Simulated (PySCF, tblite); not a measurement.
# C₃H₄O₂: tautomers, NMR shifts

Wanted: tautomers, NMR shifts for C₃H₄O₂ (`O=C1COC1`).

Programs: tblite 0.8.0 and PySCF 2.14.0, with routines of our own; each step states its level. All values are computed. Atoms count from 0.

## Step 1: The system as given

9 atoms, charge 0, multiplicity 1; geometry from: start built from the parent or by distance geometry.

## Step 2: Geometry optimisation with GFN2-xTB

Job settings and geometry (Å):

```
{"job": {"kind": "relax", "xc": "GFN2-xTB", "basis": "xTB"}, "charge": 0, "multiplicity": 1}
O     -0.882200     1.474200     1.215000
C     -0.394700     0.639600     0.494700
C      0.920000     0.340400    -0.168700
O      0.105000    -0.232400    -1.196200
C     -0.718700    -0.684300    -0.095500
H      1.544700    -0.411200     0.337600
H      1.465600     1.228400    -0.556800
H     -0.257000    -1.551900     0.371400
H     -1.755500    -0.790700    -0.452000
```

Command:

```sh
> OMP_NUM_THREADS=1 python redox_run.py task.json out
```

One launch serves the whole session: the jobs run in the order shown.

What it wrote:

```text
step      E/eV     max force
  0    -449.19774    3.379
  1    -449.49757    2.914
  2    -449.61439    1.984
  3    -449.71765    0.698
  4    -449.74035    0.597
  5    -449.77238    0.614
  6    -449.80705    0.650
  7    -449.83672    0.474
  8    -449.85548    0.491
  9    -449.87696    0.494
 10    -449.90805    0.694
 11    -449.95283    0.922
 12    -450.00821    0.858
 13    -450.05895    0.698
 14    -450.08996    0.551
 15    -450.10716    0.319
 16    -450.11718    0.394
 17    -450.12691    0.530
 18    -450.13421    0.599
 19    -450.14382    0.203
 20    -450.14842    0.128
 21    -450.14971    0.095
 22    -450.15061    0.078
 23    -450.15117    0.055
 24    -450.15147    0.035
 25    -450.15160    0.030
 26    -450.15169    0.026
 27    -450.15178    0.030
 28    -450.15189    0.031
 29    -450.15202    0.029
 30    -450.15211    0.026
 31    -450.15215    0.015
 32    -450.15217    0.010
```

Step by step:

```csv
step,energy from step 0 (eV),largest force (eV/Å)
0,0.0000,3.3792
1,-0.2998,2.9144
2,-0.4167,1.9839
3,-0.5199,0.6976
4,-0.5426,0.5969
5,-0.5746,0.6144
6,-0.6093,0.6496
7,-0.6390,0.4737
8,-0.6577,0.4915
9,-0.6792,0.4939
10,-0.7103,0.6942
11,-0.7551,0.9225
12,-0.8105,0.8583
13,-0.8612,0.6979
14,-0.8922,0.5506
15,-0.9094,0.3186
16,-0.9194,0.3936
17,-0.9292,0.5296
18,-0.9365,0.5993
19,-0.9461,0.2030
20,-0.9507,0.1283
21,-0.9520,0.0951
22,-0.9529,0.0782
23,-0.9534,0.0553
24,-0.9537,0.0350
25,-0.9539,0.0300
26,-0.9539,0.0258
27,-0.9540,0.0296
28,-0.9541,0.0310
29,-0.9543,0.0287
30,-0.9544,0.0257
31,-0.9544,0.0148
32,-0.9544,0.0098
```

Close pairs (by a distance rule), those that changed most:

```csv
bond,before (Å),after (Å),change (Å)
C1–C4,1.485,1.512,+0.026
C2–H6,1.112,1.093,-0.019
O3–C4,1.447,1.432,-0.016
O0–C1,1.205,1.192,-0.014
C1–C2,1.503,1.512,+0.009
C4–H8,1.102,1.093,-0.008
C2–H5,1.101,1.093,-0.007
C4–H7,1.088,1.093,+0.005
```

The end geometry stands in the next job.

## Step 3: Harmonic vibrations with GFN2-xTB

Job settings and geometry (Å):

```
{"job": {"kind": "ir", "xc": "GFN2-xTB", "basis": "xTB"}, "charge": 0, "multiplicity": 1}
O     -0.696251     1.192688     1.501847
C     -0.288735     0.498310     0.623120
C      0.966756     0.413115    -0.214973
O      0.423410    -0.715052    -0.909154
C     -0.793743    -0.694830    -0.155700
H      1.881836     0.170411     0.331780
H      1.151376     1.265486    -0.874542
H     -0.944223    -1.608148     0.425614
H     -1.673303    -0.509992    -0.778353
```

What it wrote:

```text
mode    cm-1     km/mol
  1     172.2     36.72
  2     387.6      0.09
  3     474.2     25.60
  4     695.8      0.00
  5     713.0      0.43
  6     919.9      0.32
  7     989.5      2.47
  8    1029.0     19.45
  9    1043.6     43.63
 10    1056.1      0.03
 11    1073.5    146.13
 12    1092.0      9.78
 13    1203.2     15.46
 14    1207.4      0.21
 15    1403.7     12.78
 16    1415.0     13.44
 17    1887.7    480.77
 18    2932.7     17.24
 19    2935.4      1.44
 20    2951.0      7.75
 21    2952.7     12.69
ZPE 170.678  H(298)-E 184.996  G(298)-E 100.694 kJ/mol  S 282.75 J/(mol K)
```

Which atoms move in the most intense modes:

```csv
cm⁻¹,km/mol,atoms
172,36.7,"O3 34 %, O0 12 %, C2 10 %, C4 10 %"
474,25.6,"O0 37 %, C2 16 %, C4 16 %, C1 14 %"
1029,19.4,"C1 44 %, C2 18 %, C4 17 %, O3 10 %"
1044,43.6,"O3 31 %, C4 27 %, C2 26 %"
1074,146.1,"O3 39 %, C1 19 %, C4 15 %, C2 15 %"
1203,15.5,"C4 19 %, H8 16 %, H7 16 %, C2 16 %"
1888,480.8,"C1 65 %, O0 34 %"
2933,17.2,"H6 38 %, H5 31 %, H8 13 %"
```

## Step 4: Optimising the geometry at PBE0-D3(BJ)/def2-SVP

Settings changed since step 3:

```diff
@@ -1,2 +1,2 @@
-{"job": {"kind": "ir", "xc": "GFN2-xTB", "basis": "xTB"}, "charge": 0, "multiplicity": 1}
+{"job": {"xc": "PBE0", "basis": "def2-SVP", "d3": "d3bj", "grid": 1, "kind": "geom"}, "charge": 0, "multiplicity": 1}
 O     -0.696251     1.192688     1.501847
```

What it wrote:

```text
step   0  E = -266.62656098  max force = 0.007541
step   1  E = -266.62722547  max force = 0.001590
step   2  E = -266.62725402  max force = 0.000252
step   3  E = -266.62728482  max force = 0.001451
step   4  E = -266.62729456  max force = 0.000624
step   5  E = -266.62729965  max force = 0.000025
optimisation converged
```

Run time: 14 s. Hardware: 1 thread of Arm Neoverse V1, shared host.

Relaxation path:

```csv
step,energy from step 0 (eV),largest force component (eV/Å)
0,0.0000,0.3878
1,-0.0181,0.0818
2,-0.0189,0.0130
3,-0.0197,0.0746
4,-0.0200,0.0321
5,-0.0201,0.0013
```

Close pairs (by a distance rule), those that changed most:

```csv
bond,before (Å),after (Å),change (Å)
C4–H7,1.093,1.105,+0.012
C1–C4,1.512,1.524,+0.012
C2–H5,1.093,1.105,+0.012
C1–C2,1.512,1.524,+0.012
C4–H8,1.093,1.105,+0.012
C2–H6,1.093,1.105,+0.012
C2–O3,1.432,1.425,-0.006
O3–C4,1.432,1.425,-0.006
```

The end geometry stands in the next job.

```csv
at the end point,value
point group (found at 0.08 Å tolerance),C2v
"rotational constants (GHz, main isotopes)","12.348, 4.996, 3.728"
dipole moment (D),0.76
```

## Step 5: Harmonic vibrations (C3H4O2): PBE0-D3(BJ)/def2-SVP

Job settings and geometry (Å):

```
{"job": {"xc": "PBE0", "basis": "def2-SVP", "d3": "d3bj", "grid": 2, "kind": "hessian"}, "charge": 0, "multiplicity": 1}
O     -0.622204     1.365281     1.384288
C     -0.258364     0.571543     0.575962
C      0.993961     0.332815    -0.259016
O      0.374739    -0.811878    -0.840209
C     -0.833339    -0.668698    -0.097686
H      1.904378     0.097179     0.322069
H      1.228405     1.128818    -0.989244
H     -1.038714    -1.515854     0.582147
H     -1.722907    -0.488833    -0.728633
```

What it wrote:

```text
coarse grid: 7912 points
cycle   1  E = -266.4224639909  dE =  8.631e-01  |g| = 8.828e-01  |ddm| = 3.236e+00
cycle   2  E = -265.9458911468  dE =  4.766e-01  |g| = 1.797e+00  |ddm| = 2.765e+00
cycle   3  E = -266.5706859968  dE = -6.248e-01  |g| = 1.635e-01  |ddm| = 2.007e+00
cycle   4  E = -266.5747316625  dE = -4.046e-03  |g| = 9.591e-02  |ddm| = 2.369e-01
cycle   5  E = -266.5764058432  dE = -1.674e-03  |g| = 1.426e-02  |ddm| = 8.691e-02
cycle   6  E = -266.5764510619  dE = -4.522e-05  |g| = 4.633e-03  |ddm| = 1.775e-02
cycle   7  E = -266.5764551974  dE = -4.136e-06  |g| = 8.535e-04  |ddm| = 5.715e-03
final grid: 77528 points
cycle   8  E = -266.6272337882  dE =  5.820e-06  |g| = 1.367e-02  |ddm| = 2.179e-02
cycle   9  E = -266.6271404137  dE =  9.337e-05  |g| = 2.596e-02  |ddm| = 3.040e-02
cycle  10  E = -266.6272691563  dE = -1.287e-04  |g| = 2.200e-03  |ddm| = 2.144e-02
cycle  11  E = -266.6272700626  dE = -9.063e-07  |g| = 2.265e-04  |ddm| = 2.016e-03
cycle  12  E = -266.6272700725  dE = -9.920e-09  |g| = 8.296e-05  |ddm| = 3.251e-04
cycle  13  E = -266.6272700740  dE = -1.540e-09  |g| = 1.005e-05  |ddm| = 8.697e-05
cycle  14  E = -266.6272700740  dE = -2.581e-11  |g| = 4.123e-06  |ddm| = 1.759e-05
converged SCF energy = -266.6272700740

mode    cm-1
  1     160.2
  2     409.5
  3     464.3
  4     716.3
  5     751.7
  6     869.2
  7    1055.6
  8    1069.0
  9    1080.3
 10    1121.2
 11    1133.5
 12    1163.9
 13    1277.0
 14    1317.5
 15    1439.5
 16    1473.8
 17    1986.6
 18    3037.5
 19    3051.3
 20    3104.3
 21    3105.5
ZPE 178.170  H(298)-E 192.345  G(298)-E 108.137 kJ/mol  S 282.44 J/(mol K)
```

It took 95 s on 1 thread of Arm Neoverse V1, shared host; peak memory 1.4 GiB.

Zero-point energy 178.17 kJ/mol (xTB gave 170.68).

## Step 6: Single point (C3H4O2): wB97X-D3(BJ)/def2-TZVP

Geometry: PBE0-D3(BJ)/def2-SVP.

Settings changed since step 5:

```diff
@@ -1,2 +1,2 @@
-{"job": {"xc": "PBE0", "basis": "def2-SVP", "d3": "d3bj", "grid": 2, "kind": "hessian"}, "charge": 0, "multiplicity": 1}
+{"job": {"kind": "sp", "xc": "wB97X", "basis": "def2-TZVP", "d3": "d3bj", "grid": 2}, "charge": 0, "multiplicity": 1}
 O     -0.622204     1.365281     1.384288
```

What it wrote:

```text
coarse grid: 7912 points
cycle   1  E = -267.1165194445  dE =  1.072e+00  |g| = 9.815e-01  |ddm| = 2.350e+00
cycle   2  E = -266.9646401826  dE =  1.519e-01  |g| = 1.419e+00  |ddm| = 1.516e+00
cycle   3  E = -267.3052348063  dE = -3.406e-01  |g| = 8.886e-02  |ddm| = 9.508e-01
cycle   4  E = -267.3061859754  dE = -9.512e-04  |g| = 6.766e-02  |ddm| = 8.942e-02
cycle   5  E = -267.3069789888  dE = -7.930e-04  |g| = 9.309e-03  |ddm| = 5.561e-02
cycle   6  E = -267.3070208480  dE = -4.186e-05  |g| = 2.478e-03  |ddm| = 2.031e-02
cycle   7  E = -267.3070258531  dE = -5.005e-06  |g| = 8.123e-04  |ddm| = 1.008e-02
final grid: 77528 points
cycle   8  E = -267.3044866696  dE = -3.746e-05  |g| = 7.190e-03  |ddm| = 3.316e-02
cycle   9  E = -267.3044825201  dE =  4.150e-06  |g| = 8.786e-03  |ddm| = 8.345e-03
cycle  10  E = -267.3044946895  dE = -1.217e-05  |g| = 5.489e-04  |ddm| = 4.781e-03
cycle  11  E = -267.3044947267  dE = -3.720e-08  |g| = 3.593e-04  |ddm| = 4.379e-04
cycle  12  E = -267.3044947497  dE = -2.294e-08  |g| = 5.330e-05  |ddm| = 3.219e-04
cycle  13  E = -267.3044947506  dE = -8.996e-10  |g| = 1.792e-05  |ddm| = 6.468e-05
converged SCF energy = -267.3044947506
```

It took 6.8 s on 1 thread of Arm Neoverse V1, shared host; peak memory 0.61 GiB.

## Step 7: Single point (C₃H₄O₂): wB97X-D3(BJ)/def2-TZVP in acetone

Geometry: PBE0-D3(BJ)/def2-SVP.

Settings changed since step 6:

```diff
@@ -1,2 +1,2 @@
-{"job": {"kind": "sp", "xc": "wB97X", "basis": "def2-TZVP", "d3": "d3bj", "grid": 2}, "charge": 0, "multiplicity": 1}
+{"job": {"kind": "sp", "xc": "wB97X", "basis": "def2-TZVP", "d3": "d3bj", "grid": 2, "solvent": "acetone"}, "charge": 0, "multiplicity": 1}
 O     -0.622204     1.365281     1.384288
```

What it wrote:

```text
final grid: 77528 points
cycle   1  E = -267.3134444131  dE = -8.784e-04  |g| = 3.456e-02  |ddm| = 1.527e-01
cycle   2  E = -267.3134298619  dE =  1.455e-05  |g| = 4.092e-02  |ddm| = 4.885e-02
cycle   3  E = -267.3137084062  dE = -2.785e-04  |g| = 3.966e-03  |ddm| = 2.262e-02
cycle   4  E = -267.3137176576  dE = -9.251e-06  |g| = 1.976e-03  |ddm| = 1.364e-02
cycle   5  E = -267.3137186123  dE = -9.547e-07  |g| = 4.866e-04  |ddm| = 2.647e-03
cycle   6  E = -267.3137187207  dE = -1.084e-07  |g| = 1.406e-04  |ddm| = 1.322e-03
cycle   7  E = -267.3137187337  dE = -1.301e-08  |g| = 5.363e-05  |ddm| = 5.151e-04
cycle   8  E = -267.3137187355  dE = -1.800e-09  |g| = 8.852e-06  |ddm| = 1.643e-04
converged SCF energy = -267.3137187355
```

Run time: 7.3 s. Hardware: 1 thread of Arm Neoverse V1, shared host; peak memory 0.67 GiB.

## Step 8: Single point (C₃H₄O₂): wB97X-D3(BJ)/def2-TZVP in chloroform

Geometry: PBE0-D3(BJ)/def2-SVP.

Settings changed since step 7:

```diff
@@ -1,2 +1,2 @@
-{"job": {"kind": "sp", "xc": "wB97X", "basis": "def2-TZVP", "d3": "d3bj", "grid": 2, "solvent": "acetone"}, "charge": 0, "multiplicity": 1}
+{"job": {"kind": "sp", "xc": "wB97X", "basis": "def2-TZVP", "d3": "d3bj", "grid": 2, "solvent": "chloroform"}, "charge": 0, "multiplicity": 1}
 O     -0.622204     1.365281     1.384288
```

What it wrote:

```text
final grid: 77528 points
cycle   1  E = -267.3113193592  dE = -5.230e-04  |g| = 2.729e-02  |ddm| = 1.200e-01
cycle   2  E = -267.3112962898  dE =  2.307e-05  |g| = 3.306e-02  |ddm| = 3.761e-02
cycle   3  E = -267.3114770605  dE = -1.808e-04  |g| = 2.834e-03  |ddm| = 1.812e-02
cycle   4  E = -267.3114815773  dE = -4.517e-06  |g| = 1.540e-03  |ddm| = 9.497e-03
cycle   5  E = -267.3114821407  dE = -5.634e-07  |g| = 3.601e-04  |ddm| = 2.006e-03
cycle   6  E = -267.3114822019  dE = -6.117e-08  |g| = 1.020e-04  |ddm| = 1.048e-03
cycle   7  E = -267.3114822088  dE = -6.982e-09  |g| = 4.073e-05  |ddm| = 3.765e-04
converged SCF energy = -267.3114822088
```

Run time: 6.3 s. Hardware: 1 thread of Arm Neoverse V1, shared host; peak memory 0.67 GiB.

## Step 9: Single point (C₃H₄O₂): wB97X-D3(BJ)/def2-TZVP in water

Geometry: PBE0-D3(BJ)/def2-SVP.

Settings changed since step 8:

```diff
@@ -1,2 +1,2 @@
-{"job": {"kind": "sp", "xc": "wB97X", "basis": "def2-TZVP", "d3": "d3bj", "grid": 2, "solvent": "chloroform"}, "charge": 0, "multiplicity": 1}
+{"job": {"kind": "sp", "xc": "wB97X", "basis": "def2-TZVP", "d3": "d3bj", "grid": 2, "solvent": "water"}, "charge": 0, "multiplicity": 1}
 O     -0.622204     1.365281     1.384288
```

What it wrote:

```text
final grid: 77528 points
cycle   1  E = -267.3139635647  dE = -9.775e-04  |g| = 3.627e-02  |ddm| = 1.604e-01
cycle   2  E = -267.3139535155  dE =  1.005e-05  |g| = 4.271e-02  |ddm| = 5.166e-02
cycle   3  E = -267.3142574150  dE = -3.039e-04  |g| = 4.260e-03  |ddm| = 2.367e-02
cycle   4  E = -267.3142681970  dE = -1.078e-05  |g| = 2.079e-03  |ddm| = 1.475e-02
cycle   5  E = -267.3142692630  dE = -1.066e-06  |g| = 5.192e-04  |ddm| = 2.811e-03
cycle   6  E = -267.3142693854  dE = -1.224e-07  |g| = 1.508e-04  |ddm| = 1.386e-03
cycle   7  E = -267.3142694003  dE = -1.490e-08  |g| = 5.675e-05  |ddm| = 5.502e-04
cycle   8  E = -267.3142694023  dE = -2.040e-09  |g| = 9.485e-06  |ddm| = 1.748e-04
converged SCF energy = -267.3142694023
```

Wall time 6.8 s (1 thread of Arm Neoverse V1, shared host); peak memory 0.67 GiB.

## Step 10: Geometry optimisation with GFN2-xTB

This step treats C₃H₄O₂, `OC1=COC1`.

Job settings and geometry (Å):

```
{"job": {"kind": "relax", "xc": "GFN2-xTB", "basis": "xTB"}, "charge": 0, "multiplicity": 1}
O      1.711700    -0.383200     0.395500
C      0.397300     0.068500     0.104500
C     -0.143800     1.176300    -0.277800
O     -1.428100     0.621900    -0.259300
C     -0.906800    -0.640600     0.213100
H      2.347900    -0.644300    -0.302600
H      0.167400     2.202100    -0.569500
H     -1.210400    -0.934900     1.208900
H     -0.908100    -1.453800    -0.563100
```

What it wrote:

```text
step      E/eV     max force
  0    -449.04643    5.724
  1    -449.20398    3.837
  2    -449.36177    0.752
  3    -449.42163    0.793
  4    -449.46551    0.882
  5    -449.48198    0.418
  6    -449.49069    0.262
  7    -449.49808    0.258
  8    -449.50040    0.139
  9    -449.50131    0.087
 10    -449.50176    0.070
 11    -449.50213    0.074
 12    -449.50242    0.059
 13    -449.50268    0.053
 14    -449.50300    0.061
 15    -449.50353    0.084
 16    -449.50443    0.105
 17    -449.50580    0.139
 18    -449.50760    0.200
 19    -449.51021    0.259
 20    -449.51480    0.334
 21    -449.52289    0.463
 22    -449.52196    1.129
 23    -449.54989    0.602
 24    -449.56952    0.438
 25    -449.58160    0.310
 26    -449.57481    1.195
 27    -449.59017    0.258
 28    -449.59413    0.231
 29    -449.60493    0.770
 30    -449.61068    0.152
 31    -449.61423    0.150
 32    -449.61975    0.689
 33    -449.62653    0.156
 34    -449.62913    0.134
 35    -449.63197    0.127
 36    -449.63354    0.109
 37    -449.63639    0.144
 38    -449.63737    0.096
 39    -449.63781    0.088
 40    -449.63812    0.077
 41    -449.63850    0.053
 42    -449.63881    0.055
 43    -449.63901    0.045
 44    -449.63914    0.036
 45    -449.63926    0.029
 46    -449.63935    0.023
 47    -449.63941    0.024
 48    -449.63945    0.031
 49    -449.63952    0.039
 50    -449.63960    0.040
 51    -449.63967    0.026
 52    -449.63970    0.008
```

Relaxation path: (not every step is listed)

```csv
step,energy from step 0 (eV),largest force (eV/Å)
0,0.0000,5.7235
1,-0.1576,3.8374
2,-0.3153,0.7525
3,-0.3752,0.7925
4,-0.4191,0.8816
5,-0.4356,0.4180
6,-0.4443,0.2621
7,-0.4517,0.2582
8,-0.4540,0.1394
11,-0.4557,0.0738
14,-0.4566,0.0610
17,-0.4594,0.1392
20,-0.4684,0.3336
23,-0.5035,0.6015
26,-0.5284,1.1946
29,-0.5585,0.7702
32,-0.5733,0.6894
35,-0.5855,0.1266
38,-0.5909,0.0957
41,-0.5921,0.0526
44,-0.5927,0.0356
47,-0.5930,0.0242
48,-0.5930,0.0308
49,-0.5931,0.0390
50,-0.5932,0.0400
51,-0.5932,0.0260
52,-0.5933,0.0082
```

Close pairs (by a distance rule), those that changed most:

```csv
bond,before (Å),after (Å),change (Å)
O0–C1,1.420,1.351,-0.069
C1–C2,1.291,1.335,+0.044
C2–H6,1.111,1.070,-0.041
C4–H8,1.124,1.089,-0.035
O0–H5,0.980,0.964,-0.016
C1–C4,1.488,1.502,+0.013
C4–H7,1.082,1.089,+0.007
O3–C4,1.445,1.441,-0.004
```

The next job starts from the end point, and lists it.

(Part 1 of 3 ends here.)
